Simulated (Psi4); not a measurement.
**BLYP/6-31G(d) (spherical functions) run of C4H6 (1,3-butadiene)**

What is the vertical singlet–triplet gap of C4H6 (1,3-butadiene) at BLYP/6-31G* (spherical functions)? 

The results are computed with Psi4 1.11.

1 further run of the same task is left out (set aside as unsound or not needed).

### Step 1. The molecule

C4H6 has 10 atoms, charge 0, and is taken as a singlet. As SMILES, `C=CC=C`. The coordinates come from a PBE0-D4/def2-TZVP relaxation. This is one conformer, not always the lowest.

Bond lengths: C1–C2 1.332 Å, C2–C3 1.449 Å, C3–C4 1.332 Å, C1–H5 1.085 Å, C1–H6 1.083 Å, C2–H7 1.088 Å, C3–H8 1.088 Å, C4–H9 1.085 Å, C4–H10 1.083 Å. Some angles: C1–C2–C3 124.1°, C2–C3–C4 124.1°, C1–C2–H7 119.5°, C3–C2–H7 116.4°, C2–C1–H5 121.2°, C2–C1–H6 121.7°, C2–C3–H8 116.4°, C4–C3–H8 119.5°, C3–C4–H9 121.2°, C3–C4–H10 121.7°.

### Step 2. Energy and forces at BLYP/6-31G(d) (spherical functions)

Input file c4h6.json:

```json
{
  "schema_name": "qcschema_input",
  "schema_version": 1,
  "molecule": {
    "schema_name": "qcschema_molecule",
    "schema_version": 2,
    "symbols": ["C", "C", "C", "C", "H", "H", "H", "H", "H", "H"],
    "geometry": [-2.34080375, 1.54428419, -2.02465257, -1.04388471, 0.85680182, 0.02022007, 1.07544314, -0.87588806, -0.01927521, 2.3721732, -1.56374837, 2.02578641, -1.86081331, 0.81844038, -3.88187541, -3.91551253, 2.84668343, -1.911269, -1.56998446, 1.61609378, 1.85722284, 1.60173186, -1.63499104, -1.85627797, 1.89161585, -0.83828251, 3.88319821, 3.94688198, -2.86595864, 1.91240284],
    "molecular_charge": 0,
    "molecular_multiplicity": 1,
    "fix_symmetry": "c1",
    "fix_com": true,
    "fix_orientation": true
  },
  "driver": "gradient",
  "model": {
    "method": "blyp",
    "basis": "6-31G*"
  },
  "keywords": {
    "puream": true,
    "e_convergence": 1e-09,
    "d_convergence": 1e-08,
    "scf_type": "pk",
    "dft_radial_points": 99,
    "dft_spherical_points": 590,
    "scf_properties": ["QUADRUPOLE", "MULLIKEN_CHARGES", "WIBERG_LOWDIN_INDICES"]
  }
}
```

Run with:

```
$ psi4 --qcschema c4h6.json -n 1 --memory 1600MB
```

stdout:

```text
[...]
  Running in c1 symmetry.
[...]
  Nuclear repulsion =  104.141005071565658
[...]
  Multiplicity = 1
[...]
  Nalpha       = 15
  Nbeta        = 15
[...]
    Number of basis functions: 68
[...]
   @RKS iter   1:  -155.46884180893574   -1.63710e-01   1.24237e-02 DIIS/ADIIS
[...]
   @RKS iter  12:  -155.89844639594031   -1.36424e-12   1.88980e-09 DIIS
[...]
    Orbital Energies [Eh]
    ---------------------
    Doubly Occupied:
       1A     -9.917098     2A     -9.916987     3A     -9.908045
       4A     -9.908033     5A     -0.717767     6A     -0.649874
       7A     -0.532681     8A     -0.486267     9A     -0.405373
      10A     -0.402779    11A     -0.336058    12A     -0.331600
      13A     -0.294297    14A     -0.275582    15A     -0.192620
[...]
  @RKS Final Energy:  -155.89844639594031
   => Energetics <=
    Nuclear Repulsion Energy =            104.1410050715656581
    One-Electron Energy =                -414.3704452601150479
    Two-Electron Energy =                 178.1759995407340966
    DFT Exchange-Correlation Energy =     -23.8450057481250184
    Empirical Dispersion Energy =           0.0000000000000000
    VV10 Nonlocal Energy =                  0.0000000000000000
    Total Energy =                       -155.8984463959403115
[...]
 Multipole Moments:
 ------------------------------------------------------------------------------------
     Multipole            Electronic (a.u.)      Nuclear  (a.u.)        Total (a.u.)
 ------------------------------------------------------------------------------------
 L = 1.  Multiply by 2.5417464519 to convert [e a0] to [Debye]
 Dipole X            :         -0.4715035            0.4714867           -0.0000168
 Dipole Y            :          0.2892929           -0.2893171           -0.0000242
 Dipole Z            :         -0.0159020            0.0158737           -0.0000282
 Magnitude           :                                                    0.0000408
 L = 2.  Multiply by 1.3450342976 to convert [e a0^2] to [Debye ang]
 Quadrupole XX       :       -141.5774712          123.0973953          -18.4800759
 Quadrupole XY       :         84.0326214          -85.6868677           -1.6542463
[...]
  Mulliken Charges: (a.u.)
   Center  Symbol    Alpha    Beta     Spin     Total
       1     C     3.15866  3.15866  0.00000 -0.31732
       2     C     3.01020  3.01020  0.00000 -0.02040
       3     C     3.01022  3.01022  0.00000 -0.02043
       4     C     3.15866  3.15866  0.00000 -0.31731
       5     H     0.44020  0.44020  0.00000  0.11960
       6     H     0.43916  0.43916  0.00000  0.12169
       7     H     0.45178  0.45178  0.00000  0.09644
       8     H     0.45178  0.45178  0.00000  0.09644
       9     H     0.44020  0.44020  0.00000  0.11959
      10     H     0.43915  0.43915  0.00000  0.12170
[...]
  -Total Gradient:
     Atom            X                  Y                   Z
    ------   -----------------  -----------------  -----------------
       1        0.008720935932    -0.004894798924     0.012168955343
       2       -0.005705114311     0.002715995520    -0.010727969282
       3        0.005655802914    -0.002686642054     0.010640907047
       4       -0.008615476160     0.004818074878    -0.012144425393
       5       -0.000704631044     0.001748918001     0.006568453969
       6        0.005500498869    -0.004341365228     0.000778412011
       7        0.001478314532    -0.002329600776    -0.006233039198
       8       -0.001483595146     0.002328649380     0.006239761194
       9        0.000683764320    -0.001729460267    -0.006512857179
      10       -0.005530500189     0.004370228416    -0.000778198068
[...]
```

It took 15 s on 1 thread of Intel Xeon Platinum 8488C (Sapphire Rapids), shared host; peak memory 1.2 GiB.

### Step 3. The triplet: a single-point energy at UBLYP/6-31G(d) (spherical functions)

Input file calc.dat:

```
memory 1600 mb

molecule {
  0 3
  C     -1.238700     0.817200    -1.071400
  C     -0.552400     0.453400     0.010700
  C      0.569100    -0.463500    -0.010200
  C      1.255300    -0.827500     1.072000
  H     -0.984700     0.433100    -2.054200
  H     -2.072000     1.506400    -1.011400
  H     -0.830800     0.855200     0.982800
  H      0.847600    -0.865200    -0.982300
  H      1.001000    -0.443600     2.054900
  H      2.088600    -1.516600     1.012000
  symmetry c1
}

set {
  basis                6-31G*
  reference            uks
  puream               true
  e_convergence        1e-09
  d_convergence        1e-08
  scf_type             pk
  dft_radial_points    99
  dft_spherical_points 590
  maxiter              200
}

result, w = energy('blyp', return_wfn=True)
oeprop(w, 'LOWDIN_CHARGES', 'QUADRUPOLE', 'WIBERG_LOWDIN_INDICES', title='BLYP')
print_variables()
```

Run with:

```
$ psi4 -n 1 calc.dat calc.out
```

calc.out:

```text
[...]
  Running in c1 symmetry.
[...]
  Nuclear repulsion =  104.141005028576870
[...]
  Multiplicity = 3
[...]
  Nalpha       = 16
  Nbeta        = 14
[...]
    Number of basis functions: 68
[...]
   @UKS iter   1:  -155.35382873319153   -4.86972e-02   1.22852e-02 ADIIS/DIIS
[...]
   @UKS iter  13:  -155.77607386751109   -1.02318e-12   5.86252e-09 DIIS
[...]
   @S^2 Observed:                2.003947381E+00
[...]
    Orbital Energies [Eh]
    ---------------------
    Alpha Occupied:
       1A     -9.917108     2A     -9.916994     3A     -9.909820
       4A     -9.909809     5A     -0.728519     6A     -0.667864
       7A     -0.537289     8A     -0.489874     9A     -0.410873
      10A     -0.407142    11A     -0.342965    12A     -0.333984
      13A     -0.297007    14A     -0.293534    15A     -0.224119
      16A     -0.070199
    Alpha Virtual:
      17A      0.037716    18A      0.089702    19A      0.100657
      20A      0.104095    21A      0.147698    22A      0.166435
      23A      0.184677    24A      0.294294    25A      0.310347
[...]
  @UKS Final Energy:  -155.77607386751109
   => Energetics <=
    Nuclear Repulsion Energy =            104.1410050285768705
    One-Electron Energy =                -414.1971904823254818
    Two-Electron Energy =                 178.1634860296169620
    DFT Exchange-Correlation Energy =     -23.8833744433794202
    Empirical Dispersion Energy =           0.0000000000000000
    VV10 Nonlocal Energy =                  0.0000000000000000
    Total Energy =                       -155.7760738675110872
[...]
 Multipole Moments:
 ------------------------------------------------------------------------------------
     Multipole            Electronic (a.u.)      Nuclear  (a.u.)        Total (a.u.)
 ------------------------------------------------------------------------------------
 L = 1.  Multiply by 2.5417464519 to convert [e a0] to [Debye]
 Dipole X            :          0.0002056           -0.0002081           -0.0000025
 Dipole Y            :          0.0000487           -0.0000833           -0.0000345
 Dipole Z            :         -0.0001399            0.0001249           -0.0000150
 Magnitude           :                                                    0.0000377
 L = 2.  Multiply by 1.3450342976 to convert [e a0^2] to [Debye ang]
 Quadrupole XX       :       -141.6411937          123.0899856          -18.5512081
 Quadrupole XY       :         84.0857905          -85.6823209           -1.5965303
[...]
```

Wall time 20 s (1 thread of Intel Xeon Platinum 8488C (Sapphire Rapids), shared host); peak memory 1.2 GiB.

### Step 4. What came out

At BLYP/6-31G* (spherical functions):

| quantity | value |
| --- | --- |
| singlet: total energy | -155.89845 Eh |
| singlet: dipole moment | 0.00 D |
| singlet: HOMO energy | -5.24 eV |
| singlet: LUMO energy | -1.14 eV |
| singlet: HOMO–LUMO gap | 4.10 eV |
| singlet: largest force on an atom | 0.810 eV/Å |
| triplet: total energy | -155.77607 Eh |
| triplet: dipole moment | 0.00 D |
| triplet: HOMO energy (highest over α and β) | -1.91 eV |
| triplet: ⟨S²⟩ | 2.004 |
| vertical energy of the triplet above the singlet | 3.330 eV |

**Reading.** At this shape the triplet lies 3.33 eV (321 kJ/mol) above the singlet. The largest force (singlet) is 0.81 eV/Å: the shape isn't a stationary point for this species at this level. Mulliken charges (singlet) run from -0.32 on C1 to +0.12 on H10; they depend strongly on the basis.
